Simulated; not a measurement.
System: rock-salt BaTe. Method: Hartree–Fock (plane waves, PAW).

Run with plane-wave cutoff 460 eV, 6×6×6 k mesh, Fermi–Dirac smearing 0.01 eV, scalar-relativistic PAW data made under PBE.

Response to compression and expansion:

```
V (Å³/atom)  P (GPa)  direct gap at Γ (eV)  smallest gap on the k mesh (eV)
-----------  -------  --------------------  -------------------------------
46.869          1.45                 8.885                            7.608
47.975          0.74                 8.759                            7.638
49.336         -0.03                 8.610                            7.671
50.570         -0.63                 8.482                            7.695
51.803         -1.15                 8.358                            7.715
```

The fundamental gap (7.67 eV at the equilibrium volume, on the SCF mesh) lies elsewhere than Γ–Γ.

Note: the cell is over a tenth larger in volume than the published one. Hartree–Fock leaves out electron correlation, and with it the dispersion attraction between these large, polarizable ions, so it tends to overexpand such crystals.

Spin–orbit coupling is not included; with these elements it can move the gap by several tenths of an eV or more.
